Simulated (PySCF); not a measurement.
H2S, triplet, at the geometry of the source list (a higher spin typed on purpose: for a closed-shell molecule this is an excited state); PBE0/cc-pVDZ (PySCF).

This input is right and runs as meant.

Input for PySCF:
```python
from pyscf import gto, scf, dft

mol = gto.Mole()
mol.atom = '''
    S    -0.02500000    0.61070000    0.02050000
    H    -0.94330000   -0.34510000    0.00010000
    H     0.96820000   -0.26560000   -0.02070000
'''
mol.basis = 'cc-pvdz'
mol.spin = 2
mol.verbose = 4
mol.build()

mf = dft.UKS(mol)
mf.xc = 'pbe0'
mf.kernel()
```

It converges to -399.02837 Eh.

Edit:
```diff
 mf = dft.UKS(mol)
-mf.xc = 'pbe0'
+mf.xc = '0.25*HF + 0.75*PBE + PBE'
 mf.kernel()
```

**Question.** What happens when this is run?

**Answer.** The text has no comma between exchange and correlation. The run ends without an error, but with the wrong result: -425.46788 Eh against -399.02837 Eh for the correct input (-26.44 Eh). Signs: functional in use 0.25*HF + 0.75*PBE + PBE in place of pbe0; <S^2> 2.03 in place of 2.01.

Edit:
```diff
 mf = dft.UKS(mol)
-mf.xc = 'pbe0'
+mf.xc = '0.25*HF + PBE, PBE'
 mf.kernel()
```

**Question.** Predict the outcome of the edited job.

**Answer.** The exchange weights add up to more than one. The run ends without an error, but with the wrong result: -405.44813 Eh against -399.02837 Eh for the correct input (-6.42 Eh). Signs: functional in use 0.25*HF + PBE, PBE in place of pbe0.
